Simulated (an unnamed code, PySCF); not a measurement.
Pair of molecules: HCl (SMILES Cl) (first 2 atoms) with HCl (SMILES Cl); geometry from B3LYP-D3(BJ)/def2-TZVP.
(charge 0, multiplicity 1):
| atom | x (Å) | y (Å) | z (Å) |
|---|---|---|---|
| Cl | -0.1630 | 0.3794 | -0.1016 |
| H | 0.9635 | -0.2287 | -0.1961 |
| Cl | 0.3786 | 0.1371 | 3.5999 |
| H | 0.0056 | 0.3224 | 2.3810 |

Counterpoise-corrected where a basis set is named; no monomer relaxation.

Correlated levels freeze the cores. CBS(a, b) extrapolates the correlation energy as X⁻³ and adds the Hartree–Fock energy of set b.

Programs: unnamed code (Gaussian basis) for Hartree–Fock, density functionals and correlated methods; PySCF for the dispersion terms. Each number belongs to the level named beside it.

PBE/def2-TZVPPD gives -84.7 meV for the interaction energy.

**Question.** Where do these levels fall relative to PBE: PBE-D3(BJ)/def2-TZVPPD, r2SCAN/def2-TZVPPD, B3LYP/def2-TZVPPD, wB97M-V/def2-TZVPPD, B2PLYP/def2-TZVPPD, MP2/CBS(aug-cc-pV(T+d)Z, aug-cc-pV(Q+d)Z), CCSD(T)/CBS(aug-cc-pV(T+d)Z, aug-cc-pV(Q+d)Z).

**Answer.** PBE-D3(BJ)/def2-TZVPPD -27.3; r2SCAN/def2-TZVPPD -0.8; B3LYP/def2-TZVPPD 34.0; wB97M-V/def2-TZVPPD 4.5; B2PLYP/def2-TZVPPD 22.3; MP2/CBS(aug-cc-pV(T+d)Z, aug-cc-pV(Q+d)Z) -14.7; CCSD(T)/CBS(aug-cc-pV(T+d)Z, aug-cc-pV(Q+d)Z) -2.4 meV. 3 of 7 lie above PBE; the widest gap is to B3LYP/def2-TZVPPD.

The unnamed code is a program for electronic structure.
